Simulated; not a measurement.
Input:

Input:
```yaml
crystal:
  periodic: [false, false, false]
  atoms:
    - {symbol: C, position_ang: [1.14502538, -0.38142530, 0.14741238]}
    - {symbol: C, position_ang: [0.03204805, 0.65710997, 0.11064372]}
    - {symbol: O, position_ang: [-1.23308689, -0.12617052, -0.21931843]}
    - {symbol: H, position_ang: [-1.79541147, 0.09447728, 0.52177410]}
    - {symbol: H, position_ang: [0.20752425, 1.23918759, -0.81929277]}
    - {symbol: H, position_ang: [2.11943237, 0.13014009, 0.16693320]}
    - {symbol: H, position_ang: [1.09945895, -1.00981192, 1.05044502]}
    - {symbol: H, position_ang: [1.17125044, -1.09873694, -0.71364874]}
basis:
  gaussian:
    orbitals: def2-TZVPD
hamiltonian:
  xc: {name: B2GP-PLYP}
total_charge: -1
magnetization: {spin_polarized: false}
correlation: {electrons: outside_noble_gas}
```

### Question
Which total energy does the run end on?

### Answer
-154.26704 Eh (B2GP-PLYP/def2-TZVPD). The basis has 159 functions.
